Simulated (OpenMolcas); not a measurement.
# HO2 (hydroperoxy): a chain of runs

Wanted: a single-point energy (doublet HO2, ROHF/ANO-L-MB), then a single-point energy (doublet HO2, CASSCF(9,7)/ANO-L-VDZP), then a single-point energy (doublet HO2, CASPT2(9,7)/ANO-L-VDZP), then the energy (doublet HO2, CASPT2(9,7)/ANO-L-VDZP) of HO2. 

The calculation is run with OpenMolcas 26.06.

## Step 1: The molecule

The species is HO2 (3 atoms), meant as a doublet with charge 0. SMILES: `[O]O`. The shape is that of a GFN2-xTB optimisation.

Bond lengths: O1–O2 1.302 Å, O2–H3 0.983 Å. Angles: O1–O2–H3 108.4°.

## Step 2: The energy at ROHF/ANO-L-MB (run 1)

Contents of step1.input:

```
* HO2 Hartree-Fock

&GATEWAY
  Coord
  3
  angstrom
  O       -0.366460       0.947510      -0.094170
  O       -0.239810      -0.346560      -0.168450
  H        0.606270      -0.600950       0.262620
  Basis
  ANO-L-MB
  Group
  NoSym

&SEWARD

&SCF
  UHF
  Spin
  2
  PrOrbitals
  0

&RASSCF
  FileOrb
  $Project.UnaOrb
  Spin
  2
  Nactel
  1 0 0
  Inactive
  8
  Ras2
  1
  OutOrbitals
  Canonical
  OrbListing
  Nothing
```

On the command line:

```bash
$ export MOLCAS_MEM=1860
$ pymolcas step1.input > step1.log
```

Output:

```text
--- Start Module: gateway ---
[...]
--- Stop Module: gateway /rc=_RC_ALL_IS_WELL_ ---
[...]
      Basis functions           11
[...]
--- Start Module: scf ---
[...]
       Convergence after  13 Iterations
[...]
::    Total SCF energy                               -150.0786664170
[...]
      Total spin, S                                     0.5012697311
[...]
--- Stop Module: scf /rc=_RC_ALL_IS_WELL_ ---
--- Start Module: rasscf ---
[...]
      Number of active orbitals                  1
[...]
      Spin quantum number                      0.5
[...]
      Active orbitals                            1
[...]
      Number of CSFs                             1
[...]
      Number of root(s) required                 1
[...]
      Convergence after  7 iterations
[...]
      printout of CI-coefficients larger than  0.05 for root  1
      energy=    -150.077902
      conf/sym  1     Coeff  Weight
             1  u   1.00000 1.00000
      Natural orbitals and occupation numbers for root  1
      sym 1:   1.000000
      ************************************************************************************************************************
      *                                                    Final results                                                     *
[...]
::    RASSCF root number  1 Total energy:   -150.07790170
[...]
      Total electronic charge=   17.000000
      Total            charge=   -0.000000
[...]
      Dipole Moment (debye):
      Origin of the operator (angstrom)=   -0.2754    0.2729   -0.1193
                   X=  1.8257E+00               Y= -7.3610E-01               Z=  9.0950E-01           Total=  2.1685E+00
      Quadrupole Moment (debye*angstrom):
[...]
--- Stop Module: rasscf /rc=_RC_ALL_IS_WELL_ ---
[...]
```

Wall time 1.6 s (1 thread of Intel Xeon 6975P-C (Granite Rapids), shared host); peak memory 0.37 GiB.

## Step 3: A single-point energy at CASSCF(9,7)/ANO-L-VDZP (run 2)

Contents of step2.inp:

```
&GATEWAY
  Coord
  3
  angstrom
  O       -0.366460       0.947510      -0.094170
  O       -0.239810      -0.346560      -0.168450
  H        0.606270      -0.600950       0.262620
  Basis
  ANO-L-MB
  Group
  NoSym

&SEWARD

&RASSCF
  FileOrb
  $CurrDir/step1.RasOrb
  Spin
  2
  Nactel
  9 0 0
  Inactive
  4
  Ras2
  7
  OrbListing
  Nothing
>>> COPY $Project.RunFile RUNFIL1
>>> COPY $Project.RasOrb INPORB

&GATEWAY
  Coord
  3
  angstrom
  O       -0.366460       0.947510      -0.094170
  O       -0.239810      -0.346560      -0.168450
  H        0.606270      -0.600950       0.262620
  Basis
  ANO-L-VDZP
  Group
  NoSym

&SEWARD
>>> COPY $Project.RunFile RUNFIL2

&EXPBAS

&RASSCF
  FileOrb
  $Project.ExpOrb
  Spin
  2
  Nactel
  9 0 0
  Inactive
  4
  Ras2
  7
  OrbListing
  Nothing
  OrbAppear
  Compact
```

On the command line:

```bash
$ export MOLCAS_MEM=1860
$ pymolcas step2.inp > step2.log
```

Output:

```text
--- Start Module: gateway ---
[...]
      Basis functions           11
[...]
      Number of active orbitals                  7
[...]
      Spin quantum number                      0.5
[...]
      Active orbitals                            7
[...]
      Number of CSFs                           490
[...]
      Number of root(s) required                 1
[...]
      Convergence after 14 iterations
[...]
      printout of CI-coefficients larger than  0.05 for root  1
      energy=    -150.154218
      conf/sym  1111111     Coeff  Weight
             1  2222u00   0.97589 0.95237
            80  2ud22u0   0.08069 0.00651
            97  2022u20   0.10975 0.01205
           118  0222u02   0.09210 0.00848
           147  2uu22d0  -0.09725 0.00946
      Natural orbitals and occupation numbers for root  1
      sym 1:   1.975668   1.953035   1.980218   1.995760   1.018607   0.050334   0.026378
      ************************************************************************************************************************
      *                                                    Final results                                                     *
[...]
::    RASSCF root number  1 Total energy:   -150.15421770
[...]
      Basis functions           33
[...]
      Convergence after 20 iterations
[...]
      Natural orbitals and occupation numbers for root  1
      sym 1:   1.975680   1.952386   1.981057   1.997654   1.017895   0.050827   0.024501
      ************************************************************************************************************************
      *                                                    Final results                                                     *
[...]
::    RASSCF root number  1 Total energy:   -150.30881628
[...]
      Total electronic charge=   17.000000
      Total            charge=   -0.000000
[...]
```

Run time: 3.3 s. Hardware: 1 thread of Intel Xeon 6975P-C (Granite Rapids), shared host; peak memory 0.37 GiB.

## Step 4: The energy at CASPT2(9,7)/ANO-L-VDZP (ipea shift 0.25 Eh, pt2 variant SS) (run 3)

Contents of step3.input:

```
* HO2 CASPT2
>>> EXPORT MOLCAS_PRINT=2

&GATEWAY
  Coord
  3
  angstrom
  O       -0.366460       0.947510      -0.094170
  O       -0.239810      -0.346560      -0.168450
  H        0.606270      -0.600950       0.262620
  Basis=ANO-L-VDZP
  Group=NoSym

&SEWARD

&RASSCF
  FileOrb=$CurrDir/step2.RasOrb
  Spin=2
  Nactel=9 0 0
  Inactive=4
  Ras2=7
  OrbListing=Nothing
  OrbAppear=Compact

&CASPT2
  Imaginary=0.2
```

On the command line:

```bash
$ export MOLCAS_MEM=1860
$ pymolcas step3.input > step3.log
```

Output:

```text
--- Start Module: gateway ---
[...]
--- Stop Module: gateway /rc=_RC_ALL_IS_WELL_ ---
[...]
      Basis functions           33
[...]
--- Start Module: rasscf ---
[...]
      Number of active orbitals                  7
[...]
      Spin quantum number                      0.5
[...]
      Active orbitals                            7
[...]
      Number of CSFs                           490
[...]
      Number of root(s) required                 1
[...]
      Convergence after  5 iterations
[...]
      printout of CI-coefficients larger than  0.05 for root  1
      energy=    -150.308816
      conf/sym  1111111     Coeff  Weight
             1  2222u00  -0.97652 0.95359
            80  2ud22u0  -0.08060 0.00650
            97  2022u20  -0.11429 0.01306
           118  0222u02  -0.09429 0.00889
           147  2uu22d0   0.09672 0.00936
      Natural orbitals and occupation numbers for root  1
      sym 1:   1.975680   1.952386   1.981058   1.997653   1.017894   0.050827   0.024501
      ************************************************************************************************************************
      *                                                    Final results                                                     *
[...]
::    RASSCF root number  1 Total energy:   -150.30881628
[...]
      Total electronic charge=   17.000000
      Total            charge=   -0.000000
[...]
      Dipole Moment (debye):
      Origin of the operator (angstrom)=   -0.2754    0.2729   -0.1193
                   X=  1.6212E+00               Y= -1.3136E+00               Z=  7.3467E-01           Total=  2.2121E+00
      Quadrupole Moment (debye*angstrom):
[...]
      E2 (Variational):          -0.2750391292
      Total energy:            -150.5838554118
[...]
      Reference weight:           0.92792
[...]
::    CASPT2 Root  1     Total energy:   -150.58385541
[...]
```

It took 1.9 s on 1 thread of Intel Xeon 6975P-C (Granite Rapids), shared host; peak memory 0.37 GiB.

## Step 5: The distorted shape: a single-point energy at CASPT2(9,7)/ANO-L-VDZP (ipea shift 0.25 Eh, pt2 variant SS) (run 4)

Contents of step4.inp:

```
* HO2 CASPT2
&GATEWAY
Coord
3
angstrom
O       -0.556432       2.888583       0.017248
O       -0.239810      -0.346560      -0.168450
H        0.606270      -0.600950       0.262620
Basis=ANO-L-VDZP
Group=NoSym
&SEWARD
&RASSCF
FileOrb=$CurrDir/step2.RasOrb
Spin=2
Nactel=9 0 0
Inactive=4
Ras2=7
OrbListing=Nothing
OrbAppear=Compact
&CASPT2
Imaginary=0.2
```

On the command line:

```bash
$ export MOLCAS_MEM=1860
$ pymolcas step4.inp > step4.log
```

Output:

```text
--- Start Module: gateway ---
[...]
--- Stop Module: gateway /rc=_RC_ALL_IS_WELL_ ---
[...]
      Basis functions           33
[...]
      Number of active orbitals                  7
[...]
      Spin quantum number                      0.5
[...]
      Active orbitals                            7
[...]
      Number of CSFs                           490
[...]
      Number of root(s) required                 1
[...]
      Convergence after 36 iterations
[...]
      printout of CI-coefficients larger than  0.05 for root  1
      energy=    -150.246816
      conf/sym  1111111     Coeff  Weight
             1  2222u00   0.62431 0.38976
            23  2u22du0   0.42869 0.18378
            24  2u22ud0   0.24766 0.06134
            97  2022u20   0.59288 0.35151
           118  0222u02   0.06643 0.00441
           413  0022u22   0.06349 0.00403
      Natural orbitals and occupation numbers for root  1
      sym 1:   1.976146   1.038657   1.999699   1.998911   1.000001   0.961352   0.025236
      ************************************************************************************************************************
      *                                                    Final results                                                     *
[...]
::    RASSCF root number  1 Total energy:   -150.24681610
[...]
      Total electronic charge=   17.000000
      Total            charge=   -0.000000
[...]
      Dipole Moment (debye):
      Origin of the operator (angstrom)=   -0.3674    1.2138   -0.0653
                   X=  1.4183E+00               Y= -4.4284E-01               Z=  7.2080E-01           Total=  1.6514E+00
      Quadrupole Moment (debye*angstrom):
[...]
      E2 (Variational):          -0.2489515287
      Total energy:            -150.4957676315
[...]
      Reference weight:           0.93137
[...]
::    CASPT2 Root  1     Total energy:   -150.49576763
[...]
```

Wall time 2.7 s (1 thread of Intel Xeon 6975P-C (Granite Rapids), shared host); peak memory 0.37 GiB.

## Step 6: All runs side by side

| run | level | active rule | inactive | partner | energy (Eh) | dipole moment (D) of the reference | wall time |
| --- | --- | --- | --- | --- | --- | --- | --- |
| 1 | ROHF/ANO-L-MB | – | – | base | -150.077902 | 2.17 | 1.6 s |
| 2 | CASSCF(9,7)/ANO-L-VDZP | frontier window | 4 | base | -150.308816 | 2.21 | 3.3 s |
| 3 | CASPT2(9,7)/ANO-L-VDZP (ipea shift 0.25 Eh, pt2 variant SS) | frontier window | 4 | base | -150.583855 | 2.21 | 1.9 s |
| 4 | CASPT2(9,7)/ANO-L-VDZP (ipea shift 0.25 Eh, pt2 variant SS) | frontier window | 4 | O1–O2 3.26 Å | -150.495768 | 1.65 | 2.7 s |

## Step 7: Outcome

| quantity | value |
| --- | --- |
| distorted shape: total energy | -150.49577 Eh |
| distorted shape: dipole moment (CASSCF density) | 1.65 D |

In words: In run 1 the basis is minimal, so the values are rough. All runs together took 9.5 s, the longest 3.3 s.
